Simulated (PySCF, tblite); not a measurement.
# Propene (C3H6): isotopologues and vibrational averages

Aim: rotational constants, zero-point energies and shieldings of isotopologues of Propene (C3H6) (`C=CC`).

Computed with tblite 0.8.0 (tight binding) and PySCF 2.14.0 (DFT, with response routines of our own); each step states its level. Atoms count from 0 throughout.

## 1. The molecule as given

9 atoms, charge 0, multiplicity 1; geometry from: force field or distance geometry start.

Bonds of the start (Å): C0–C1 1.37, C0–H3 1.14, C0–H4 1.07, C1–C2 1.41, C1–H5 1.12, C2–H6 1.11, C2–H7 1.15, C2–H8 1.12.

## 2. GFN2-xTB relaxation, lowest of a short conformer search

What the job is given:

```
{"job": {"xc": "GFN2-xTB", "basis": "xTB", "kind": "relax"}, "charge": 0, "multiplicity": 1}
C      1.389800     0.052900     0.167200
C      0.109400    -0.408500     0.292200
C     -1.041500     0.141900    -0.300100
H      1.561600     0.970000    -0.487000
H      2.155200    -0.454800     0.723200
H     -0.021100    -1.300500     0.954500
H     -1.930700    -0.528700    -0.277100
H     -1.260600     1.153000     0.204100
H     -0.907900     0.398600    -1.377600
```

The run is started by

```
$ OMP_NUM_THREADS=1 python ens_run.py task.json out
```

The driver reads the study from task.json and runs its stages one after another.

The log of the run:

```text
step      E/eV     max force
  0    -256.49149    4.892
  1    -256.74027    3.000
  2    -256.81497    1.149
  3    -256.84728    0.609
  4    -256.86749    0.370
  5    -256.87642    0.249
  6    -256.88055    0.185
  7    -256.88405    0.155
  8    -256.88541    0.092
  9    -256.88608    0.074
 10    -256.88659    0.069
 11    -256.88702    0.059
 12    -256.88728    0.042
 13    -256.88747    0.049
 14    -256.88772    0.064
 15    -256.88806    0.082
 16    -256.88840    0.068
 17    -256.88865    0.041
 18    -256.88886    0.047
 19    -256.88915    0.068
 20    -256.88951    0.081
 21    -256.88990    0.061
 22    -256.89033    0.059
 23    -256.89092    0.082
 24    -256.89209    0.120
 25    -256.89444    0.185
 26    -256.89650    0.178
 27    -256.89919    0.174
 28    -256.90252    0.212
 29    -256.90932    0.235
 30    -256.91329    0.252
 31    -256.91741    0.229
 32    -256.92109    0.176
 33    -256.92252    0.368
 34    -256.92741    0.141
 35    -256.92921    0.097
 36    -256.93052    0.126
 37    -256.93128    0.099
 38    -256.93346    0.096
 39    -256.93489    0.085
 40    -256.93557    0.086
 41    -256.93585    0.100
 42    -256.93621    0.091
 43    -256.93648    0.036
 44    -256.93664    0.028
 45    -256.93670    0.030
 46    -256.93680    0.031
 47    -256.93690    0.033
 48    -256.93698    0.029
 49    -256.93704    0.023
 50    -256.93708    0.018
 51    -256.93710    0.013
 52    -256.93712    0.006
 53    -256.93712    0.005
 54    -256.93712    0.004
 55    -256.93713    0.004
```

Gain 0.446 eV; displacement 0.39 Å root mean square.

## 3. Tight optimisation and Hessian

What the job is given:

```
{"job": {"xc": "PBE0", "basis": "pcSseg-1", "grid": 2, "temperatures": [298.15, 700], "kind": "geom"}, "charge": 0, "multiplicity": 1}
C      1.379289    -0.049073     0.081808
C      0.131354    -0.317213     0.415116
C     -1.068138     0.206558    -0.300768
H      1.616716     0.586698    -0.755764
H      2.216724    -0.449425     0.627326
H     -0.080382    -0.958627     1.261487
H     -1.670768    -0.619304    -0.678120
H     -1.691358     0.782820     0.382776
H     -0.779191     0.841542    -1.134579
```

The log of the run:

```text
step   0  E = -3203.8232007 eV  max force = 0.46566
step   1  E = -3203.8402951 eV  max force = 0.09428
step   2  E = -3203.8404692 eV  max force = 0.00441
step   3  E = -3203.8404701 eV  max force = 0.00042
step   4  E = -3203.8404701 eV  max force = 0.00042
step   5  E = -3203.8404701 eV  max force = 0.00009
harmonic wavenumbers (cm-1): 202.5 426.7 594.6 940.0 943.4 944.2 1031.6 1066.9 1191.3 1323.7 1394.0 1439.8 1467.2 1481.2 1734.2 3037.8 3103.1 3130.6 3144.8 3153.5 3237.3
```

It took 2.6 min on 1 thread of Arm Neoverse V1, shared host; peak memory 0.44 GiB.

## 4. Displacements along the modes, parent

What the job is given:

```
{"job": {"xc": "PBE0", "basis": "pcSseg-1", "grid": 2, "temperatures": [298.15, 700], "kind": "vib", "mass_numbers": [12, 12, 12, 1, 1, 1, 1, 1, 1]}, "charge": 0, "multiplicity": 1}
C      1.392144    -0.049424     0.083019
C      0.132205    -0.313461     0.409758
C     -1.073261     0.205632    -0.299600
H      1.639595     0.592530    -0.762739
H      2.225004    -0.463925     0.647105
H     -0.058525    -0.963500     1.267130
H     -1.691005    -0.617752    -0.681308
H     -1.710923     0.786109     0.379869
H     -0.800988     0.847767    -1.143954
```

The log of the run:

```text
mode    cm-1    km/mol   phi_rrr   E(+)/cm-1  E(-)/cm-1
  1    202.48     0.76      -3.0      56.04      56.35
  2    426.72     0.94      53.5      79.48      75.70
  3    594.61    16.36       0.5     109.25     109.16
  4    939.99     0.58     128.5     174.28     165.11
  5    943.36     7.95      39.1     171.84     168.92
  6    944.19    53.08      -0.2     172.23     172.29
  7   1031.65    14.48       0.1     186.40     186.37
  8   1066.87     2.30      -0.1     192.46     192.57
  9   1191.32     0.68      72.2     217.15     211.98
 10   1323.65     0.12      70.7     241.31     236.13
 11   1394.02     3.27     -86.9     248.10     254.34
 12   1439.80     0.89      63.4     261.64     257.02
 13   1467.17    12.08       0.8     264.21     264.14
 14   1481.19    21.47      32.4     267.82     265.48
 15   1734.24    14.36    -348.2     300.11     325.15
 16   3037.84    19.97   -1071.3     510.00     587.04
 17   3103.06    12.09      -1.4     561.46     561.60
 18   3130.63     2.18    1021.8     602.67     529.20
 19   3144.76    16.54     831.2     597.61     537.83
 20   3153.49    10.77   -1071.6     531.57     608.57
 21   3237.28    10.60     621.7     608.10     563.41
```

Wall time 2.6 min (1 thread of Arm Neoverse V1, shared host); peak memory 0.45 GiB.

## 5. Displacements along the modes, 2H at atom 8

The job, as its differences from that of step 4:

```diff
@@ -1,2 +1,2 @@
-{"job": {"xc": "PBE0", "basis": "pcSseg-1", "grid": 2, "temperatures": [298.15, 700], "kind": "vib", "mass_numbers": [12, 12, 12, 1, 1, 1, 1, 1, 1]}, "charge": 0, "multiplicity": 1}
+{"job": {"xc": "PBE0", "basis": "pcSseg-1", "grid": 2, "temperatures": [298.15, 700], "kind": "vib", "mass_numbers": [12, 12, 12, 1, 1, 1, 1, 1, 2]}, "charge": 0, "multiplicity": 1}
 C      1.392144    -0.049424     0.083019
```

The log of the run:

```text
mode    cm-1    km/mol   phi_rrr   E(+)/cm-1  E(-)/cm-1
  1    188.03     0.59       2.6      47.23      46.93
  2    399.28     0.88      51.5      74.45      70.79
  3    584.28    16.75       0.5     107.45     107.35
  4    834.44     1.31      27.0     151.66     149.81
  5    940.54     4.05     167.7     175.56     163.52
  6    943.79    52.37      -0.7     172.18     172.18
  7   1018.66     7.99      -0.5     183.64     183.74
  8   1044.31     9.22       0.2     189.22     189.14
  9   1109.44     2.85      20.5     200.66     199.14
 10   1291.49     8.39      -0.5     232.62     232.69
 11   1320.14     6.49      44.8     239.58     236.44
 12   1324.15     1.30     -73.4     235.94     241.26
 13   1439.69     0.77     -66.2     256.92     261.75
 14   1450.68    17.24      50.3     263.05     259.40
 15   1732.12    14.72     354.9     325.02     299.50
 16   2282.92     6.70    1217.2     457.65     370.21
 17   3062.81    18.27    1314.8     601.16     506.68
 18   3102.89    11.92      13.2     562.00     561.01
 19   3142.85    13.65      25.8     568.51     566.67
 20   3151.11     3.06    1229.6     613.76     525.36
 21   3237.25    10.30     622.2     608.12     563.39
```

Wall time 2.7 min (1 thread of Arm Neoverse V1, shared host); peak memory 0.45 GiB.

## 6. Displacements along the modes, 13C at atom 2

The job, as its differences from that of step 5:

```diff
@@ -1,2 +1,2 @@
-{"job": {"xc": "PBE0", "basis": "pcSseg-1", "grid": 2, "temperatures": [298.15, 700], "kind": "vib", "mass_numbers": [12, 12, 12, 1, 1, 1, 1, 1, 2]}, "charge": 0, "multiplicity": 1}
+{"job": {"xc": "PBE0", "basis": "pcSseg-1", "grid": 2, "temperatures": [298.15, 700], "kind": "vib", "mass_numbers": [12, 12, 13, 1, 1, 1, 1, 1, 1]}, "charge": 0, "multiplicity": 1}
 C      1.392144    -0.049424     0.083019
```

The log of the run:

```text
mode    cm-1    km/mol   phi_rrr   E(+)/cm-1  E(-)/cm-1
  1    202.47     0.76       3.0      56.34      56.04
  2    424.41     0.91      52.8      79.03      75.29
  3    594.60    16.36       0.5     109.25     109.16
  4    927.65     4.02    -169.7     161.14     173.33
  5    939.71     4.44      15.5     170.41     169.42
  6    944.12    52.95       0.6     172.25     172.25
  7   1029.36    13.41      -0.1     185.82     185.86
  8   1060.66     3.52      -0.1     191.43     191.54
  9   1184.06     0.76     -68.1     210.81     215.69
 10   1323.08     0.15     -70.7     236.02     241.20
 11   1384.66     3.43      96.4     253.02     246.10
 12   1436.90     0.60      60.7     261.04     256.60
 13   1465.37    12.06       0.7     263.88     263.82
 14   1479.57    21.30     -33.3     265.16     267.56
 15   1733.48    14.14     350.4     325.10     299.90
 16   3034.21    20.20    1073.6     586.48     509.28
 17   3092.03    12.07      -2.4     559.42     559.63
 18   3121.11     5.67   -1116.8     524.73     604.99
 19   3143.98    16.54    -506.9     549.31     585.76
 20   3152.40     7.45   -1216.3     526.28     613.70
 21   3237.27    10.58     621.7     608.10     563.41
```

Run time: 2.7 min. Hardware: 1 thread of Arm Neoverse V1, shared host; peak memory 0.45 GiB.

## 7. Displacements along the modes, 13C at atom 2, 2H at atom 8

The job, as its differences from that of step 6:

```diff
@@ -1,2 +1,2 @@
-{"job": {"xc": "PBE0", "basis": "pcSseg-1", "grid": 2, "temperatures": [298.15, 700], "kind": "vib", "mass_numbers": [12, 12, 13, 1, 1, 1, 1, 1, 1]}, "charge": 0, "multiplicity": 1}
+{"job": {"xc": "PBE0", "basis": "pcSseg-1", "grid": 2, "temperatures": [298.15, 700], "kind": "vib", "mass_numbers": [12, 12, 13, 1, 1, 1, 1, 1, 2]}, "charge": 0, "multiplicity": 1}
 C      1.392144    -0.049424     0.083019
```

The log of the run:

```text
mode    cm-1    km/mol   phi_rrr   E(+)/cm-1  E(-)/cm-1
  1    187.93     0.59      -2.6      46.87      47.17
  2    397.98     0.86      51.1      74.19      70.56
  3    584.26    16.76      -0.5     107.34     107.44
  4    829.48     1.48     -26.0     148.96     150.73
  5    927.32     3.74     170.1     173.29     161.08
  6    943.60    51.91      -0.7     172.14     172.14
  7   1009.92     6.47       0.5     182.19     182.08
  8   1042.59    11.21       0.2     189.05     188.98
  9   1108.12     2.83      21.3     200.45     198.88
 10   1290.95     8.36       0.7     232.61     232.52
 11   1307.30     7.78      52.8     237.66     233.92
 12   1323.61     0.10      80.9     241.60     235.71
 13   1436.75     0.94     -58.0     256.64     260.88
 14   1449.29    16.87      29.2     262.03     259.91
 15   1731.49    14.50     356.5     324.97     299.33
 16   2270.20     6.82    1209.3     455.05     368.18
 17   3056.14    18.60    1313.5     599.91     505.52
 18   3091.83    11.88     -14.7     558.95     560.04
 19   3142.83    13.63      35.8     568.87     566.31
 20   3151.07     3.06    1228.9     613.72     525.37
 21   3237.25    10.30     622.2     608.12     563.39
```

Run time: 2.7 min. Hardware: 1 thread of Arm Neoverse V1, shared host; peak memory 0.45 GiB.

## 8. Displacements along the modes, 2H at atom 3

The job, as its differences from that of step 7:

```diff
@@ -1,2 +1,2 @@
-{"job": {"xc": "PBE0", "basis": "pcSseg-1", "grid": 2, "temperatures": [298.15, 700], "kind": "vib", "mass_numbers": [12, 12, 13, 1, 1, 1, 1, 1, 2]}, "charge": 0, "multiplicity": 1}
+{"job": {"xc": "PBE0", "basis": "pcSseg-1", "grid": 2, "temperatures": [298.15, 700], "kind": "vib", "mass_numbers": [12, 12, 12, 2, 1, 1, 1, 1, 1]}, "charge": 0, "multiplicity": 1}
 C      1.392144    -0.049424     0.083019
```

The log of the run:

```text
mode    cm-1    km/mol   phi_rrr   E(+)/cm-1  E(-)/cm-1
  1    198.54     0.79      -3.2      57.94      58.25
  2    395.50     0.64     -48.6      70.20      73.61
  3    553.60     6.80      -0.5     100.87     100.93
  4    825.30    66.77      -0.2     149.99     149.93
  5    847.41     2.93       0.4     153.09     152.96
  6    941.61     6.48     154.2     175.30     164.18
  7   1008.33     0.14       0.1     182.53     182.56
  8   1066.64     1.30       0.1     192.51     192.40
  9   1141.44     0.33      54.6     207.50     203.64
 10   1254.79     0.56     -19.6     225.57     226.99
 11   1363.72     0.93       1.8     245.92     245.68
 12   1409.11     4.06    -104.0     250.12     257.65
 13   1467.12    11.74      -1.6     264.10     264.23
 14   1474.93    19.84      53.8     267.48     263.57
 15   1709.96    12.55     330.7     320.12     296.34
 16   2344.83     3.44   -1180.2     382.54     467.31
 17   3037.86    19.96   -1071.5     510.00     587.05
 18   3103.06    12.08      -1.4     561.46     561.60
 19   3130.71     2.88    1043.4     603.54     528.52
 20   3150.81    22.52   -1111.9     530.51     610.34
 21   3209.07     7.47    1857.4     649.42     516.06
```

It took 2.6 min on 1 thread of Arm Neoverse V1, shared host; peak memory 0.45 GiB.

## 9. Displacements along the modes, 2H at atom 4

The job, as its differences from that of step 8:

```diff
@@ -1,2 +1,2 @@
-{"job": {"xc": "PBE0", "basis": "pcSseg-1", "grid": 2, "temperatures": [298.15, 700], "kind": "vib", "mass_numbers": [12, 12, 12, 2, 1, 1, 1, 1, 1]}, "charge": 0, "multiplicity": 1}
+{"job": {"xc": "PBE0", "basis": "pcSseg-1", "grid": 2, "temperatures": [298.15, 700], "kind": "vib", "mass_numbers": [12, 12, 12, 1, 2, 1, 1, 1, 1]}, "charge": 0, "multiplicity": 1}
 C      1.392144    -0.049424     0.083019
```

The log of the run:

```text
mode    cm-1    km/mol   phi_rrr   E(+)/cm-1  E(-)/cm-1
  1    202.30     0.80      -3.0      55.97      56.28
  2    409.39     0.90      46.0      76.05      72.82
  3    505.44    16.01      -0.3      92.72      92.76
  4    812.52     0.17     -63.4     144.43     148.92
  5    848.01    11.34       0.8     153.86     153.82
  6    942.10     8.36      84.4     173.09     166.94
  7   1013.75    43.22       0.4     183.50     183.47
  8   1066.80     2.31       0.1     192.55     192.44
  9   1156.09     0.67     124.0     212.69     203.82
 10   1303.31     1.49       8.5     235.64     235.00
 11   1326.12     0.17     -45.5     237.69     241.06
 12   1402.00     4.12    -123.0     248.28     257.14
 13   1467.17    12.09      -1.5     264.12     264.24
 14   1475.48    19.91      54.7     267.61     263.64
 15   1710.77    13.68     329.0     320.20     296.55
 16   2364.77     0.86    1179.1     470.81     386.09
 17   3037.85    19.81   -1071.5     510.00     587.04
 18   3103.06    12.09       1.5     561.60     561.46
 19   3130.98     3.60   -1055.3     528.23     604.11
 20   3152.37    20.89    1250.0     615.88     526.14
 21   3181.51    11.01   -1894.9     510.08     646.05
```

It took 2.6 min on 1 thread of Arm Neoverse V1, shared host; peak memory 0.45 GiB.

## 10. Vibrational averages by isotopologue

What the job is given:

```
{"job": {"xc": "PBE0", "basis": "pcSseg-1", "grid": 2, "temperatures": [298.15, 700], "kind": "iso"}, "charge": 0, "multiplicity": 1}
C      1.392144    -0.049424     0.083019
C      0.132205    -0.313461     0.409758
C     -1.073261     0.205632    -0.299600
H      1.639595     0.592530    -0.762739
H      2.225004    -0.463925     0.647105
H     -0.058525    -0.963500     1.267130
H     -1.691005    -0.617752    -0.681308
H     -1.710923     0.786109     0.379869
H     -0.800988     0.847767    -1.143954
```

The log of the run:

```text
parent
  Be/MHz 47075.585 9321.164 8173.373
  B0/MHz 46673.802 9255.396 8110.327
  ZPE/cm-1 17494.2
  <sigma>(0 K)/ppm 58.147 38.107 158.403 25.546 25.669 24.867 28.899 28.898 29.075
2H at atom 8
  Be/MHz 41195.125 9074.841 7794.669
  B0/MHz 40849.367 9011.241 7736.541
  ZPE/cm-1 16800.4
  <sigma>(0 K)/ppm 58.232 38.116 158.688 25.548 25.671 24.870 28.916 28.915 29.197
13C at atom 2
  Be/MHz 46947.737 9063.371 7970.805
  B0/MHz 46549.119 9000.146 7909.975
  ZPE/cm-1 17455.6
  <sigma>(0 K)/ppm 58.148 38.113 158.413 25.546 25.669 24.867 28.901 28.899 29.076
13C at atom 2, 2H at atom 8
  Be/MHz 41160.968 8839.236 7619.039
  B0/MHz 40816.771 8778.076 7562.883
  ZPE/cm-1 16760.0
  <sigma>(0 K)/ppm 58.235 38.122 158.698 25.548 25.671 24.870 28.918 28.917 29.199
2H at atom 3
  Be/MHz 40850.182 9041.736 7757.875
  B0/MHz 40499.729 8983.41 7700.377
  ZPE/cm-1 16817.2
  <sigma>(0 K)/ppm 58.458 38.208 158.445 25.630 25.683 24.876 28.900 28.899 29.073
2H at atom 4
  Be/MHz 46747.054 8561.445 7574.738
  B0/MHz 46345.417 8501.922 7517.724
  ZPE/cm-1 16805.9
  <sigma>(0 K)/ppm 58.453 38.259 158.464 25.560 25.756 24.869 28.902 28.900 29.074
```

Rotational constants (MHz) at equilibrium and in the ground state:

| isotopologue | Be | B0 | zero-point change (cm⁻¹) |
| --- | --- | --- | --- |
| parent | 47075.6, 9321.2, 8173.4 | 46673.8, 9255.4, 8110.3 | 0.0 |
| 2H at atom 8 | 41195.1, 9074.8, 7794.7 | 40849.4, 9011.2, 7736.5 | -693.7 |
| 13C at atom 2 | 46947.7, 9063.4, 7970.8 | 46549.1, 9000.1, 7910.0 | -38.6 |
| 13C at atom 2, 2H at atom 8 | 41161.0, 8839.2, 7619.0 | 40816.8, 8778.1, 7562.9 | -734.2 |
| 2H at atom 3 | 40850.2, 9041.7, 7757.9 | 40499.7, 8983.4, 7700.4 | -677.0 |
| 2H at atom 4 | 46747.1, 8561.4, 7574.7 | 46345.4, 8501.9, 7517.7 | -688.3 |

Shieldings of the first species (ppm): at equilibrium, the vibrational parts at 0 K, and the averages:

```csv
atom,equilibrium,anharmonic,harmonic,0 K,298.15 K,700 K
C0,62.37,-0.99,-3.23,58.15,57.78,56.61
C1,42.41,-0.92,-3.39,38.11,38.08,37.37
C2,162.75,-0.15,-4.20,158.40,158.75,159.37
H3,26.04,-0.10,-0.39,25.55,25.53,25.47
H4,26.16,-0.09,-0.41,25.67,25.64,25.53
H5,25.38,-0.11,-0.40,24.87,24.85,24.77
H6,29.56,0.02,-0.68,28.90,28.89,28.85
H7,29.56,0.02,-0.68,28.90,28.89,28.84
H8,29.74,-0.03,-0.64,29.07,29.04,28.92
```

Isotope effects on the shieldings at 0 K (ppb; positive means more shielded):

```csv
atom,2H at atom 8,13C at atom 2,"13C at atom 2, 2H at atom 8",2H at atom 3,2H at atom 4
C0,85,2,89,312,306
C1,9,6,14,101,151
C2,284,10,295,42,60
H3,2,0,2,84,14
H4,3,0,3,15,87
H5,3,0,3,9,1
H6,18,2,19,1,3
H7,18,2,20,1,3
H8,122,1,124,-1,0
```

## 11. Summary of results

| quantity | value |
| --- | --- |
| point group | Cs |
| B0 of the first species | 46673.8, 9255.4, 8110.3 MHz |
| zero-point energy | 17494 cm⁻¹ |
| zero-point change of σ(C2) | -4.34 ppm |

Zero-point motion changes the shielding of C1, C2 most, by -4.34 ppm. The largest secondary isotope effect is 312 ppb on C0, 1 bond from the change (2H at atom 3). The lowest mode is soft, where perturbation theory is least sure. Internal rotors are held in one well.
